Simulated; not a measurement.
A nudged elastic band was laid between two geometries of AlClH2 + H4Si (9 atoms, charge 0, multiplicity 1).

Method: RKS PBE0-D4/def2-SVP.

```json
{"movable images": "7", "climbing image": "yes", "spring": "5.0 eV/Å²", "optimiser": "quadratic models (default)", "start path": "through a guess of the saddle point", "force threshold": "0.03 eV/Å", "iteration limit": "60", "end points": "relaxed"}
```

Initial state:

```xyz
9
Properties=species:S:1:pos:R:3
Al -0.061 0.264 0.154
H 0.328 1.290 1.293
Cl 1.490 -0.310 -1.198
H -1.536 -0.092 -0.290
Si 0.642 -2.672 1.134
H 0.067 -3.115 -0.161
H 2.124 -2.618 1.132
H 0.116 -3.483 2.268
H 0.139 -1.265 1.425
```

Final state:

```xyz
9
Properties=species:S:1:pos:R:3
Al 0.095 -0.615 -0.188
H 0.000 0.748 1.641
Cl 1.689 0.515 -1.014
H -1.363 -0.066 -0.474
Si 0.608 -2.802 0.788
H -0.185 -3.887 0.128
H 2.061 -3.138 0.666
H 0.254 -2.820 2.247
H 0.149 0.065 1.961
```

**Question.** Which bonds break or form, and what moves?

**Answer.** Bonds broken: Al1–H2, Si5–H9. Bonds formed: Al1–Si5, H2–H9. AlClH2 + H4Si becomes AlClH4Si + H2.

**Question.** What energy profile does the band end with?

**Answer.** The run converged. The highest image is number 5 of 0 to 8, 30.3 kcal/mol above the first end and 24.4 kcal/mol above the last; the last end lies 6.0 kcal/mol above the first. A vibrational analysis at the climbing image gives 2 clearly imaginary modes (1149i, 79i cm⁻¹): a point of higher order, so a lower path passes nearby. The orbitals stay closed-shell, which can raise the energy where a bond breaks towards radicals; this wasn't checked here.

```csv
image,path coordinate (Å),energy (kcal/mol),Al1–H2 (Å),Si5–H9 (Å),Al1–Si5 (Å)
0,0.00,0.0,1.58,1.52,3.17
1,0.55,0.4,1.58,1.52,3.21
2,1.09,1.1,1.58,1.52,3.26
3,1.64,2.4,1.58,1.51,3.20
4,2.18,12.4,1.59,1.57,2.93
5,2.73,30.3,1.71,1.90,2.65
6,3.27,14.8,1.98,2.35,2.47
7,3.80,6.8,2.20,2.80,2.44
8,4.34,6.0,2.28,3.13,2.45
```

**Question.** What is the geometry of the highest image?

**Answer.** 
```xyz
9
Properties=species:S:1:pos:R:3:forces:R:3
Al 0.076 -0.174 -0.040 0.01 0.02 -0.01
H 0.024 0.359 1.586 0.01 -0.02 -0.02
Cl 1.841 0.484 -0.989 -0.02 -0.01 0.01
H -1.366 -0.218 -0.656 0.00 0.00 0.01
Si 0.550 -2.556 1.010 0.01 -0.01 0.00
H -0.458 -3.407 0.304 0.00 0.01 0.00
H 1.930 -2.888 0.544 0.00 0.00 0.00
H 0.454 -2.855 2.475 0.00 0.01 0.00
H 0.258 -0.744 1.523 -0.02 0.00 0.02
```

The run took 120 s on 2 threads of Arm Neoverse V1, on a shared host, peak memory 0.17 GiB.
